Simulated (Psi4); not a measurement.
# PBE/def2-SVP (density fitting with cc-pvqz-jkfit, sweep point 5) run of SiH2O2 (SMILES O[Si]O)

Aim: the vertical electron affinity of SiH2O2 at PBE/def2-SVP (density fitting with cc-pvqz-jkfit, sweep point 5), from 2 runs. The job is set up through a Python script.

Program for the calculation: Psi4 1.11.

## (1) The molecule

The species is SiH2O2 (5 atoms), meant as a singlet with charge 0. SMILES: `O[Si]O`. Geometry: relaxed at PBE0-D4/def2-TZVP. This is one conformer, not always the lowest.

Bond lengths: O1–Si2 1.642 Å, Si2–O3 1.663 Å, O1–H4 0.964 Å, O3–H5 0.960 Å. Angles: O1–Si2–O3 99.4°, Si2–O1–H4 117.5°, Si2–O3–H5 116.1°.

## (2) A single-point energy at PBE/def2-SVP (density fitting with cc-pvqz-jkfit, sweep point 5)

run.py reads:

```python
import psi4

psi4.set_memory(1600000000)
psi4.set_num_threads(1)
psi4.core.set_output_file('psi4.out', False)

geom = psi4.geometry("""
0 1
O     -1.443200    -0.105600    -0.275000
Si    -0.212000    -0.791300     0.567700
O      1.036000     0.187500     0.068600
H     -1.231900     0.648900    -0.836100
H      1.901100    -0.013100     0.433400
symmetry c1
""")

psi4.set_options({
    'puream': True,
    'scf_type': 'df',
    'dft_radial_points': 99,
    'dft_spherical_points': 590,
    'df_basis_scf': 'cc-pvqz-jkfit',
})

energy_value = psi4.energy("pbe/def2-SVP", molecule=geom)
print('E =', round(energy_value, 9))
```

Run with:

```console
$ python run.py
```

psi4.out:

```text
[...]
  Running in c1 symmetry.
[...]
  Nuclear repulsion =  103.646253627355790
[...]
  Multiplicity = 1
[...]
  Nalpha       = 16
  Nbeta        = 16
[...]
    Number of basis functions: 56
[...]
   @DF-RKS iter   1:  -440.31999016836983   -8.45517e-02   1.73573e-02 DIIS/ADIIS
[...]
   @DF-RKS iter   9:  -440.68066010492839   -2.18097e-08   6.02551e-07 DIIS
[...]
    Orbital Energies [Eh]
    ---------------------
    Doubly Occupied:
       1A    -65.420525     2A    -18.766055     3A    -18.760503
       4A     -5.070553     5A     -3.487950     6A     -3.485739
       7A     -3.481236     8A     -0.919047     9A     -0.892344
      10A     -0.508823    11A     -0.467338    12A     -0.344000
      13A     -0.320420    14A     -0.305985    15A     -0.277502
      16A     -0.210494
[...]
  @DF-RKS Final Energy:  -440.68066010492839
   => Energetics <=
    Nuclear Repulsion Energy =            103.6462536273557902
    One-Electron Energy =                -815.8032391504350471
    Two-Electron Energy =                 310.0355332715549821
    DFT Exchange-Correlation Energy =     -38.5592078534041107
    Empirical Dispersion Energy =           0.0000000000000000
    VV10 Nonlocal Energy =                  0.0000000000000000
    Total Energy =                       -440.6806601049283927
[...]
 Multipole Moments:
 ------------------------------------------------------------------------------------
     Multipole            Electronic (a.u.)      Nuclear  (a.u.)        Total (a.u.)
 ------------------------------------------------------------------------------------
 L = 1.  Multiply by 2.5417464519 to convert [e a0] to [Debye]
 Dipole X            :         -0.2956762            0.9827718            0.6870956
 Dipole Y            :         -0.8280174            1.2000747            0.3720573
 Dipole Z            :          0.6003015           -0.7406014           -0.1402999
 Magnitude           :                                                    0.7938584
[...]
```

On the terminal:

```text
E = -440.680660105
```

Run time: 14 s. Hardware: 1 thread of Intel Xeon at 2.50GHz (Skylake/Cascade Lake), shared host; peak memory 0.62 GiB.

## (3) The doublet anion at the same level

job.py reads:

```python
import psi4

psi4.set_memory(1600000000)
psi4.set_num_threads(1)
psi4.set_output_file('psi4.out', False)

m = psi4.geometry("""
-1 2
O     -1.443200    -0.105600    -0.275000
Si    -0.212000    -0.791300     0.567700
O      1.036000     0.187500     0.068600
H     -1.231900     0.648900    -0.836100
H      1.901100    -0.013100     0.433400
symmetry c1
""")

options = {'reference': 'uks', 'puream': True, 'scf_type': 'df', 'dft_radial_points': 99, 'dft_spherical_points': 590, 'df_basis_scf': 'cc-pvqz-jkfit', 'maxiter': 100}
psi4.set_options(options)

energy_value = psi4.energy('pbe/def2-SVP', molecule=m)
print(f'pbe/def2-SVP energy: {energy_value:.10f} Eh')
```

Run with:

```console
$ python job.py
```

psi4.out:

```text
[...]
  Running in c1 symmetry.
[...]
  Nuclear repulsion =  103.646253627355790
[...]
  Multiplicity = 2
[...]
  Nalpha       = 17
  Nbeta        = 16
[...]
    Number of basis functions: 56
[...]
   @DF-UKS iter   1:  -440.17107201572759    6.43665e-02   1.87549e-02 DIIS/ADIIS
[...]
   @DF-UKS iter  10:  -440.62444476027150   -7.76828e-09   5.86562e-07 DIIS
[...]
   @S^2 Observed:                7.535808155E-01
[...]
    Orbital Energies [Eh]
    ---------------------
    Alpha Occupied:
       1A    -65.134954     2A    -18.513262     3A    -18.506470
       4A     -4.785159     5A     -3.202018     6A     -3.199242
       7A     -3.198033     8A     -0.672437     9A     -0.647379
      10A     -0.263116    11A     -0.225072    12A     -0.101406
      13A     -0.075569    14A     -0.065592    15A     -0.032610
      16A      0.036377    17A      0.174148
    Alpha Virtual:
      18A      0.219508    19A      0.231656    20A      0.295693
      21A      0.323423    22A      0.411668    23A      0.601808
      24A      0.614402    25A      0.663891    26A      0.711009
[...]
  @DF-UKS Final Energy:  -440.62444476027150
   => Energetics <=
    Nuclear Repulsion Energy =            103.6462536273557902
    One-Electron Energy =                -824.0111096109437767
    Two-Electron Energy =                 318.5872874267294037
    DFT Exchange-Correlation Energy =     -38.8468762034129327
    Empirical Dispersion Energy =           0.0000000000000000
    VV10 Nonlocal Energy =                  0.0000000000000000
    Total Energy =                       -440.6244447602715013
[...]
 Multipole Moments:
 ------------------------------------------------------------------------------------
     Multipole            Electronic (a.u.)      Nuclear  (a.u.)        Total (a.u.)
 ------------------------------------------------------------------------------------
 L = 1.  Multiply by 2.5417464519 to convert [e a0] to [Debye]
 Dipole X            :         -0.3481432            0.9827718            0.6346286
 Dipole Y            :         -0.1519273            1.2000747            1.0481474
 Dipole Z            :          0.0415684           -0.7406014           -0.6990331
 Magnitude           :                                                    1.4106784
[...]
```

The script printed:

```text
pbe/def2-SVP energy: -440.6244447603 Eh
```

Wall time 21 s (1 thread of Intel Xeon at 2.50GHz (Skylake/Cascade Lake), shared host); peak memory 0.62 GiB.

## (4) What came out

Level: PBE/def2-SVP (density fitting with cc-pvqz-jkfit, sweep point 5).

| quantity | value |
| --- | --- |
| singlet SiH2O2: total energy | -440.68066 Eh |
| singlet SiH2O2: dipole moment | 2.02 D |
| singlet SiH2O2: HOMO energy | -5.73 eV |
| singlet SiH2O2: LUMO energy | -1.63 eV |
| singlet SiH2O2: HOMO–LUMO gap | 4.10 eV |
| doublet anion: total energy | -440.62444 Eh |
| doublet anion: HOMO energy (highest over α and β) | 4.74 eV |
| doublet anion: LUMO energy (lowest over α and β) | 5.97 eV |
| doublet anion: ⟨S²⟩ | 0.754 |
| vertical electron affinity (to the doublet anion) | -1.530 eV |

**Reading.** The anion lies 1.53 eV (35 kcal/mol) above the neutral: the electron isn't bound at this level, and such a value depends on the basis. Without diffuse functions anions come out too high. The HOMO (doublet anion) lies at positive energy, 4.74 eV, as semi-local functionals often give for anions; only total energies tell whether the electron is bound.
